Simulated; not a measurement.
A nudged elastic band was laid between two geometries of BClH2 + H (5 atoms, charge 0, multiplicity 2).

Computed with an electronic-structure code, UKS revPBE-D4/def2-SVP.

```yaml
movable_images: 9
climbing_image: yes
spring: 5.0 eV/Å²
optimiser: quadratic models (default)
start_path: through a guess of the saddle point
force_threshold: 0.03 eV/Å
iteration_limit: 60
end_points: relaxed
```

First end point:

```xyz
5
Properties=species:S:1:pos:R:3
B 0.000 0.000 -0.214
Cl 0.000 0.000 1.539
H 1.070 0.000 -0.784
H -1.070 0.000 -0.784
H 0.000 0.000 4.943
```

Last end point:

```xyz
5
Properties=species:S:1:pos:R:3
B 0.000 0.000 -0.469
Cl 0.000 0.000 2.924
H 1.096 0.000 -0.991
H -1.096 0.000 -0.991
H 0.000 0.000 4.226
```

(1) What changes between the two ends?

(2) Give the energies along the band, and the barrier.

(3) What is the geometry of the highest image?

## Answers

(1) Bonds broken: B1–Cl2. Bonds formed: Cl2–H5. BClH2 + H becomes BH2 + ClH.

(2) It converged. The highest image is number 6 of 0 to 10, 124.0 kJ/mol above the first end and 18.1 kJ/mol above the last; the last end lies 105.9 kJ/mol above the first. A vibrational analysis at the climbing image gives 2 clearly imaginary modes (804i, 374i cm⁻¹): a point of higher order, so a lower path passes nearby.

| image | path coordinate (Å) | energy (kJ/mol) | B1–Cl2 (Å) | Cl2–H5 (Å) |
| --- | --- | --- | --- | --- |
| 0 | 0.00 | 0.0 | 1.75 | 3.40 |
| 1 | 0.28 | 0.3 | 1.75 | 3.09 |
| 2 | 0.56 | 1.8 | 1.75 | 2.79 |
| 3 | 0.83 | 6.6 | 1.75 | 2.48 |
| 4 | 1.11 | 19.3 | 1.76 | 2.16 |
| 5 | 1.39 | 74.6 | 1.95 | 1.76 |
| 6 | 1.67 | 124.0 | 2.29 | 1.43 |
| 7 | 1.96 | 116.2 | 2.61 | 1.33 |
| 8 | 2.24 | 109.7 | 2.87 | 1.31 |
| 9 | 2.53 | 106.7 | 3.13 | 1.30 |
| 10 | 2.82 | 105.9 | 3.39 | 1.30 |

(3) 
```xyz
5
Properties=species:S:1:pos:R:3:forces:R:3
B 0.000 0.000 -0.057 0.00 0.00 0.00
Cl 0.000 0.000 2.232 0.00 0.00 -0.01
H 1.099 0.000 -0.570 0.00 0.00 0.00
H -1.099 0.000 -0.570 0.00 0.00 0.00
H 0.000 0.000 3.665 0.00 0.00 0.01
```

The run took 2 min on 1 thread of Arm Neoverse V1 (shared host), peak memory 0.086 GiB.
